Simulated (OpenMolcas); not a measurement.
# A workflow on AlSiNH8 (SMILES [AlH3-][NH2+][SiH3])

Wanted: a series of 9 runs (UHF/def2-SVP, CASSCF(2,2)/def2-SVP, CASPT2(2,2)/def2-SVP, CASPT2[IPEA 0](2,2)/def2-SVP, SC-NEVPT2(2,2)/def2-SVP, PC-NEVPT2(2,2)/def2-SVP, MC-PDFT[tPBE](2,2)/def2-SVP, MC-PDFT[ftPBE](2,2)/def2-SVP, and more) of AlSiNH8. 

The calculation is run with OpenMolcas 26.06.

## 1. The structure to begin with

AlSiNH8: 11 atoms, total charge 0, spin state singlet. As SMILES, `[AlH3-][NH2+][SiH3]`. The Al1–H6 distance was set to 2.882 Å, away from the relaxed value. At this shape a bond of the SMILES string is far longer than usual.

Bond lengths: Al1–N2 2.069 Å, N2–Si3 1.792 Å, Al1–H4 1.609 Å, Al1–H5 1.602 Å, N2–H7 1.016 Å, N2–H8 1.016 Å, Si3–H9 1.487 Å, Si3–H10 1.476 Å, Si3–H11 1.475 Å. Some angles: Al1–N2–Si3 109.4°, Al1–N2–H7 107.3°, Al1–N2–H8 107.7°, Si3–N2–H7 112.7°, Si3–N2–H8 112.4°, N2–Al1–H4 97.1°, N2–Al1–H5 100.0°, N2–Si3–H9 108.4°, N2–Si3–H10 107.2°, N2–Si3–H11 107.0°.

## 2. A single-point energy at UHF/def2-SVP (run 1)

step1.inp

```
&GATEWAY
BASLIB
$CurrDir
COORD
11
angstrom
Al       0.281599       1.031737      -1.201367
N        1.153399      -0.035863       0.342133
Si       2.057899      -1.428063      -0.331967
H        0.460599      -0.087463      -2.342967
H        1.275499       2.285937      -1.267267
H       -2.377200       1.435300      -0.165100
H        1.748399       0.607137       0.856133
H        0.413199      -0.324163       0.975333
H        2.833199      -2.062263       0.767733
H        2.976499      -0.896163      -1.357267
H        1.059199      -2.376763      -0.860667
BASIS
def2-SVP
GROUP
NoSym
&SEWARD
&SCF
UHF
SCRAMBLE
0.25
PRORBITALS
1
```

The basis set def2-SVP is read from a file made from the Basis Set Exchange's data (not shown).

The run is started by

```bash
export MOLCAS_MEM=1860
pymolcas step1.inp > step1.log
```

Standard output:

```text
--- Start Module: gateway ---
[...]
--- Stop Module: gateway /rc=_RC_ALL_IS_WELL_ ---
--- Start Module: seward ---
[...]
      Basis functions           90
--- Stop Module: seward /rc=_RC_ALL_IS_WELL_ ---
[...]
--- Start Module: scf ---
[...]
       Convergence after  23 Iterations
[...]
::    Total SCF energy                               -589.6687257562
[...]
      Total spin, S                                     0.4253064556
[...]
      Total electronic charge=   42.000000
      Total            charge=   -0.000000
[...]
      Dipole Moment (debye):
      Origin of the operator (angstrom)=    1.1656   -0.1824   -0.5236
                   X=  3.3910E+00               Y= -3.0355E+00               Z=  3.5134E+00           Total=  5.7495E+00
      Quadrupole Moment (debye*angstrom):
[...]
--- Stop Module: scf /rc=_RC_ALL_IS_WELL_ ---
[...]
```

It took 9 s on 1 thread of Intel Xeon 6975P-C (Granite Rapids), shared host; peak memory 0.49 GiB.

## 3. A single-point energy at CASSCF(2,2)/def2-SVP (run 2)

step2.input

```
* AlH8NSi CASSCF

&GATEWAY
 BASLIB=$CurrDir
 COORD
 11
 angstrom
 Al       0.281599       1.031737      -1.201367
 N        1.153399      -0.035863       0.342133
 Si       2.057899      -1.428063      -0.331967
 H        0.460599      -0.087463      -2.342967
 H        1.275499       2.285937      -1.267267
 H       -2.377200       1.435300      -0.165100
 H        1.748399       0.607137       0.856133
 H        0.413199      -0.324163       0.975333
 H        2.833199      -2.062263       0.767733
 H        2.976499      -0.896163      -1.357267
 H        1.059199      -2.376763      -0.860667
 BASIS=def2-SVP
 GROUP=NoSym

&SEWARD

&RASSCF
 FILEORB=$CurrDir/step1.UnaOrb
 SPIN=1
 NACTEL=2 0 0
 INACTIVE=20
 RAS2=2
 ORBLISTING=Nothing
```

The basis set def2-SVP is read from a file made from the Basis Set Exchange's data (not shown).

The run is started by

```bash
export MOLCAS_MEM=1860
pymolcas step2.input > step2.log
```

Standard output:

```text
--- Start Module: gateway ---
[...]
--- Stop Module: gateway /rc=_RC_ALL_IS_WELL_ ---
--- Start Module: seward ---
[...]
      Basis functions           90
--- Stop Module: seward /rc=_RC_ALL_IS_WELL_ ---
[...]
--- Start Module: rasscf ---
[...]
      Number of active orbitals                  2
[...]
      Spin quantum number                      0.0
[...]
      Active orbitals                            2
[...]
      Number of CSFs                             3
[...]
      Number of root(s) required                 1
[...]
      Convergence after 10 iterations
[...]
      printout of CI-coefficients larger than  0.05 for root  1
      energy=    -589.693362
      conf/sym  11     Coeff  Weight
             1  20   0.95258 0.90741
             3  02  -0.30428 0.09259
      Natural orbitals and occupation numbers for root  1
      sym 1:   1.814824   0.185176
      ************************************************************************************************************************
      *                                                    Final results                                                     *
[...]
::    RASSCF root number  1 Total energy:   -589.69336194
[...]
      Total electronic charge=   42.000000
      Total            charge=   -0.000000
[...]
      Dipole Moment (debye):
      Origin of the operator (angstrom)=    1.1656   -0.1824   -0.5236
                   X=  3.9949E+00               Y= -3.1379E+00               Z=  3.2683E+00           Total=  6.0405E+00
      Quadrupole Moment (debye*angstrom):
[...]
--- Stop Module: rasscf /rc=_RC_ALL_IS_WELL_ ---
[...]
```

Wall time 6.6 s (1 thread of Intel Xeon 6975P-C (Granite Rapids), shared host); peak memory 0.49 GiB.

Runs 3 to 8 aren't shown in full; the table further down has their settings and results.

## 4. The energy at MRCI(2,2)/def2-SVP (run 9)

step9.input

```
* AlH8NSi MRCI
>>> EXPORT MOLCAS_PRINT=2

&GATEWAY
 BASLIB=$CurrDir
 COORD
 11
 angstrom
 Al       0.281599       1.031737      -1.201367
 N        1.153399      -0.035863       0.342133
 Si       2.057899      -1.428063      -0.331967
 H        0.460599      -0.087463      -2.342967
 H        1.275499       2.285937      -1.267267
 H       -2.377200       1.435300      -0.165100
 H        1.748399       0.607137       0.856133
 H        0.413199      -0.324163       0.975333
 H        2.833199      -2.062263       0.767733
 H        2.976499      -0.896163      -1.357267
 H        1.059199      -2.376763      -0.860667
 BASIS=def2-SVP
 GROUP=NoSym

&SEWARD

&RASSCF
 FILEORB=$CurrDir/step2.RasOrb
 SPIN=1
 NACTEL=2 0 0
 INACTIVE=20
 RAS2=2
 ORBLISTING=Nothing

&MOTRA
 LUMORB
 FROZEN=11

&GUGA
 ELECTRONS=20
 SPIN=1
 INACTIVE=9
 ACTIVE=2
 CIALL=1

&MRCI
 SDCI
```

The basis set def2-SVP is read from a file made from the Basis Set Exchange's data (not shown).

The run is started by

```bash
export MOLCAS_MEM=1860
pymolcas step9.input > step9.log
```

Standard output:

```text
--- Start Module: gateway ---
[...]
--- Stop Module: gateway /rc=_RC_ALL_IS_WELL_ ---
[...]
      Basis functions           90
[...]
      Number of active orbitals                  2
[...]
      Spin quantum number                      0.0
[...]
      Active orbitals                            2
[...]
      Number of CSFs                             3
[...]
      Number of root(s) required                 1
[...]
      Convergence after  4 iterations
[...]
      printout of CI-coefficients larger than  0.05 for root  1
      energy=    -589.693362
      conf/sym  11     Coeff  Weight
             1  20   0.95258 0.90741
             3  02  -0.30428 0.09259
      Natural orbitals and occupation numbers for root  1
      sym 1:   1.814824   0.185176
      ************************************************************************************************************************
      *                                                    Final results                                                     *
[...]
::    RASSCF root number  1 Total energy:   -589.69336194
[...]
      Dipole Moment (debye):
      Origin of the operator (angstrom)=    1.1656   -0.1824   -0.5236
                   X=  3.9949E+00               Y= -3.1378E+00               Z=  3.2683E+00           Total=  6.0404E+00
      Quadrupole Moment (debye*angstrom):
[...]
--- Start Module: guga ---
[...]
--- Stop Module: guga /rc=_RC_ALL_IS_WELL_ ---
[...]
       (But an ACPF correction will be computed)
       USE THE DEFAULT ACPF G-VALUE GFAC=  0.10000000000000001
[...]
                      CI ENERGY:  -590.04580845
[...]
                ACPF CORRECTION:    -0.04158604
[...]
      Total electronic charge=   42.000000
      Total            charge=    0.000000
[...]
     ACPF CORRECTION:     -0.04158604
[...]
  CI State   1     Total energy:   -590.04580845     QDav:     -0.04682055     QACPF:     -0.04158604
[...]
```

It took 20 s on 1 thread of Intel Xeon 6975P-C (Granite Rapids), shared host; peak memory 0.49 GiB.

## 5. The series

```csv
run,level,scramble,active rule,energy (Eh),dipole moment (D) of the reference,wall time
1,UHF/def2-SVP,0.25,–,-589.668726,5.75,9 s
2,"CASSCF(2,2)/def2-SVP",–,uhf natural orbitals,-589.693362,6.04,6.6 s
3,"CASPT2(2,2)/def2-SVP",–,uhf natural orbitals,-590.041255,6.04,6.9 s
4,"CASPT2[IPEA 0](2,2)/def2-SVP",–,uhf natural orbitals,-590.041831,6.04,5.4 s
5,"SC-NEVPT2(2,2)/def2-SVP",–,uhf natural orbitals,-590.040056,6.04,5.4 s
6,"PC-NEVPT2(2,2)/def2-SVP",–,uhf natural orbitals,-590.040065,6.04,5.4 s
7,"MC-PDFT[tPBE](2,2)/def2-SVP",–,uhf natural orbitals,-590.782629,6.04,6.9 s
8,"MC-PDFT[ftPBE](2,2)/def2-SVP",–,uhf natural orbitals,-590.936974,6.04,6.3 s
9,"MRCI(2,2)/def2-SVP",–,uhf natural orbitals,-590.045808,6.04,20 s
```

## 6. Outcome

| quantity | value |
| --- | --- |
| run 9, MRCI(2,2)/def2-SVP: total energy | -590.04581 Eh |
| run 9, MRCI(2,2)/def2-SVP: dipole moment (CASSCF density) | 6.04 D |

In words: Below the UHF energy at the same shape and in the same basis (def2-SVP): CASSCF(2,2) -24.6 mEh; CASPT2(2,2) -372.5 mEh; CASPT2[IPEA 0](2,2) -373.1 mEh; SC-NEVPT2(2,2) -371.3 mEh; PC-NEVPT2(2,2) -371.3 mEh; MRCI(2,2) -377.1 mEh. Active-space methods hold only the correlation inside their space unless a perturbation or CI step follows. Spin contamination of the reference: run 1 ⟨S²⟩ = 0.61. Where it is this large, the reference is a mixture of spin states, and values that rest on it are in doubt. All runs together took 72 s, the longest 20 s.
